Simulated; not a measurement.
Input for the program: R-CCSD(T)/aug-cc-pVDZ on C3H6 (SMILES C=CC) with ghost functions, monomers drawn apart or pushed together.

Input:
```yaml
crystal:
  periodic: [false, false, false]
  atoms:
    - {symbol: C, position_ang: [1.14546762, -0.71520613, 4.08377562]}
    - {symbol: C, position_ang: [-0.15278344, -0.51411309, 4.27083960]}
    - {symbol: C, position_ang: [-0.83243537, 0.81656591, 4.23097755]}
    - {symbol: H, position_ang: [1.82403765, 0.10802965, 3.88933257]}
    - {symbol: H, position_ang: [1.57821896, -1.70661062, 4.11659250]}
    - {symbol: H, position_ang: [-0.79318337, -1.37162342, 4.46121107]}
    - {symbol: H, position_ang: [-1.35287237, 1.02021871, 5.17103155]}
    - {symbol: H, position_ang: [-0.12084314, 1.62345108, 4.05072332]}
    - {symbol: H, position_ang: [-1.58799348, 0.84507972, 3.44030311]}
basis:
  gaussian:
    orbitals: aug-cc-pVDZ
    ghost_atoms:
      - {symbol: C, position_ang: [0.45952735, -0.10697570, 0.24635210]}
      - {symbol: O, position_ang: [-0.49701243, 0.48403125, 0.30112565]}
magnetization: {spin_polarized: false}
correlation: {method: ccsd_t, electrons: outside_noble_gas}
scf: {lower_state_search: off}
```

Program output:

```
WARN dft: RAYON_NUM_THREADS=1 ignored (pool sized by the plan → 1); use --threads N
Functional definition: HF
these checks for a lower state are left out or cut short: stability, starts, cluster_reference, orbital_swaps, neighbouring_geometries, increment
integrals: 0.54 GiB planned
1475 factors; integrals over basis functions are off by at most 6.7e-4 eV
mean field: 0.43 GiB planned
mean field evaluation 1: about -3183.1282 eV, gradient 3.2e1 eV
mean field evaluation 2: about -3183.1284 eV, gradient 3.2e1 eV
mean field evaluation 4: about -3186.0613 eV, gradient 2.8e0 eV
mean field evaluation 8: about -3186.0927 eV, gradient 1.8e-1 eV
mean field -3186.09278545 eV, -117.0867502539 hartree, gradient 1.8e-6 eV, S^2 0.000000; 0 other end points of the search recorded, 0 dependent functions left out
3 core orbitals not correlated
reference -3186.09278545 eV, -117.0867502539 hartree; 9, 9 occupied and 157, 157 virtual orbitals, 1475 factors
second order -11.77414172 eV of doubles, -0.00000000 eV of singles
coupled cluster: 1.62 GiB planned
cycle   1  -12.48539952 eV  change   -7.1e-1 eV  update   7.3e-2
cycle   2  -12.83828184 eV  change   -3.5e-1 eV  update   2.4e-2
cycle   3  -12.89118073 eV  change   -5.3e-2 eV  update   9.1e-3
cycle   4  -12.89166546 eV  change   -4.8e-4 eV  update   2.9e-3
cycle   5  -12.89206258 eV  change   -4.0e-4 eV  update   8.2e-4
cycle   6  -12.89202212 eV  change    4.0e-5 eV  update   2.5e-4
cycle   7  -12.89201592 eV  change    6.2e-6 eV  update   6.8e-5
cycle   8  -12.89203069 eV  change   -1.5e-5 eV  update   2.7e-5
cycle   9  -12.89202606 eV  change    4.6e-6 eV  update   9.8e-6
perturbative correction -0.45423236 eV, -0.0166927314 hartree
Total energy: -3199.43904387 eV, -117.5772162044 hartree
Checks for a lower state left out: stability, starts, cluster_reference, orbital_swaps, neighbouring_geometries, increment
```

The run converged.

Cost: around 50 core-seconds (rough).
